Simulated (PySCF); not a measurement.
**maleonitrile: full NMR table**

```yaml
Formula: C4H2N2
SMILES: N#C/C=C\C#N
Point_group_of_the_computed_structure: C2v
Degrees_of_unsaturation: 5
Carbon_signals: 2
Proton_signals: 1
```

Bonds (- single, = double, # triple, : aromatic): N1#C2 1.159 Å, C2-C3 1.424 Å, C3=C4 1.347 Å, C4-C5 1.424 Å, C5#N6 1.159 Å. C3 carries H7; C4 carries H8. Stereochemistry as in N#C/C=C\C#N.

No solvent model, relativity neglected, single conformer, fast rotation and ring inversion assumed for equivalent nuclei. PBE0-D3(BJ)/def2-SVP geometry; GIAO PBE0/pcSseg-1 shieldings; spin–spin couplings from B3LYP/pcJ-1; PySCF 2.14.

Chemical shifts δ = σref − σ; 1H (σref 31.27) and 13C (σref 184.41) against TMS; NH3 for 15N (σref 265.67), all at this level.

| carbon | δC, type | δH (multiplicity, J in Hz) | HMBC from (abs. J ≥ 3 Hz) | span of the C tensor (ppm) |
| --- | --- | --- | --- | --- |
| C2/C5 | 118.8, C | – | H7/H8 | 343 |
| C3/C4 | 125.8, CH | 5.86 (s) | – | 223 |

Other nuclei:
| atoms | nucleus | environment | δ (ppm) | σ (ppm) |
| --- | --- | --- | --- | --- |
| N1/N6 | 15N | nitrile nitrogen | 350.2 | -84.5 |

Selected couplings (Hz, signed; the shortest-range and largest first, 30 at most; isotopes 13C, 1H, 15N): 1J(C3,H7) 186.4, 1J(C2,C3) 95.8, 1J(N1,C2) -19.8, 2J(N1,C3) 4.7, 2J(C2,C4) -3.8, 3J(N1,C4) -2.3, 3J(N1,H7) -1.9.

Carbon types of the structure: 2 × C, 2 × CH, which accounts for all hydrogens. δC 125.8: alkene CH; the olefinic region. δC 118.8: nitrile carbon; this is the usual window of a C≡N carbon, which has no attached hydrogen. δH 5.86: hydrogen on an alkene CH; attached to an sp2 carbon and in the plane of the double bond.

Shifts are as computed. Against solution values, carbons near 30 ppm lie about +2 ppm off and those near 130 ppm about +4 ppm. Of 246 compounds with measured shifts, 49 miss one by over three times the rms of a fit or turn the order of signals round; such compounds aren't used in these exercises. Experimental scales use liquid or dissolved standards, which lie at an offset from isolated NH3 (liquid NH3: subtract about 20 ppm). Unscaled 15N shifts of sp2 nitrogen come out 20 to 40 ppm too high even then.

Wall-clock times with 8 atoms in the input: PBE0/pcSseg-1 NMR shielding, 7.2 s; B3LYP/pcJ-1 indirect spin-spin coupling, 14 s. They ran on one thread of Intel Xeon at 2.3 GHz. This isn't a like-for-like benchmark. The hosts were shared, so the times are rough.
